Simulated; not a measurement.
Input (CCSD(T)/aug-cc-pVDZ):

Input:
```yaml
crystal:
  periodic: [false, false, false]
  atoms:
    - {symbol: N, position_ang: [0.00264570, 0.14563947, 0.02144324]}
    - {symbol: H, position_ang: [-0.80461872, -0.49692176, -0.06396564]}
    - {symbol: H, position_ang: [0.78609879, -0.52255452, -0.08613707]}
basis:
  gaussian:
    orbitals: aug-cc-pVDZ
total_charge: -1
magnetization: {spin_polarized: false}
correlation: {method: ccsd_t, electrons: outside_noble_gas}
output: {forces: true}
```

Output:

```
WARN dft: RAYON_NUM_THREADS=1 ignored (pool sized by the plan → 1); use --threads N
Functional definition: HF
integrals: 0.01 GiB planned
396 factors; integrals over basis functions are off by at most 9.0e-4 eV
mean field: 0.06 GiB planned
mean field evaluation 1: about -1510.6761 eV, gradient 1.2e1 eV
mean field evaluation 2: about -1510.6767 eV, gradient 1.2e1 eV
mean field evaluation 4: about -1511.1794 eV, gradient 2.2e0 eV
mean field evaluation 8: about -1511.2001 eV, gradient 1.8e-3 eV
mean field evaluation 16: about -1511.1990 eV, gradient 1.7e-1 eV
mean field -1511.20006588 eV, -55.5355780929 hartree, gradient 2.5e-6 eV, S^2 0.000000; 0 other end points of the search recorded, 0 dependent functions left out
1 core orbitals not correlated
reference -1511.20006588 eV, -55.5355780929 hartree; 4, 4 occupied and 36, 36 virtual orbitals, 396 factors
densities: 0.08 GiB planned
second order -5.99702227 eV of doubles, -0.00000000 eV of singles
coupled cluster: 0.07 GiB planned
cycle   1  -5.97276598 eV  change    2.4e-2 eV  update   7.9e-2
cycle   2  -6.13442839 eV  change   -1.6e-1 eV  update   2.5e-2
cycle   3  -6.19491231 eV  change   -6.0e-2 eV  update   1.3e-2
cycle   4  -6.19322317 eV  change    1.7e-3 eV  update   3.5e-3
cycle   5  -6.19187402 eV  change    1.3e-3 eV  update   1.5e-3
cycle   6  -6.19209083 eV  change   -2.2e-4 eV  update   6.1e-4
cycle   7  -6.19196681 eV  change    1.2e-4 eV  update   1.9e-4
cycle   8  -6.19192161 eV  change    4.5e-5 eV  update   6.9e-5
cycle   9  -6.19192450 eV  change   -2.9e-6 eV  update   3.2e-5
cycle  10  -6.19192087 eV  change    3.6e-6 eV  update   9.7e-6
cycle  11  -6.19191520 eV  change    5.7e-6 eV  update   5.0e-6
cycle  12  -6.19191899 eV  change   -3.8e-6 eV  update   2.4e-6
perturbative correction -0.23511250 eV, -0.0086402249 hartree
the calculation of the forces begins
Total energy: -1517.62709737 eV, -55.7717671437 hartree
Atom 0 at     0.002646     0.145639     0.021443 Å, force     0.003690     0.203116     0.029906 eV/Å
Atom 1 at    -0.804619    -0.496922    -0.063966 Å, force    -0.268671    -0.097258    -0.011234 eV/Å
Atom 2 at     0.786099    -0.522555    -0.086137 Å, force     0.264981    -0.105857    -0.018672 eV/Å
Dipole moment:    -0.006346    -0.349354    -0.051437 e Å
```
